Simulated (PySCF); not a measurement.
Gas-phase reaction: CH3OCH3 + C4H8 (1-butene) ⇌ C4H10 (isobutane) + CH3CHO (ethanal)

Computed with PySCF (xtb for GFN2) and rigid-rotor harmonic-oscillator thermochemistry at 1 bar. The comparison is the NASA 1993 polynomial table, which mixes measured and estimated data. † marks an energy on the PBE0/def2-TZVP geometry and frequencies; other levels use their own. MP2 and CCSD(T) freeze the core. All species are closed-shell singlets. MP2 isn't extrapolated to the basis-set limit. CCSD(T) isn't extrapolated to the basis-set limit.

Levels: a) ωB97X-V/def2-TZVP†; b) CCSD(T)/def2-SVP†; c) GFN2-xTB; d) MP2/def2-SVP†.

### Question
Order the levels by the distance of their ΔH°(298 K) from the table for this reaction, closest first.

### Answer
a (-4 kJ), b (-15 kJ), d (-25 kJ), c (+38 kJ)

The table gives -117 kJ. The order holds for this reaction alone, and for the 1993 entries, some of which have been revised since.
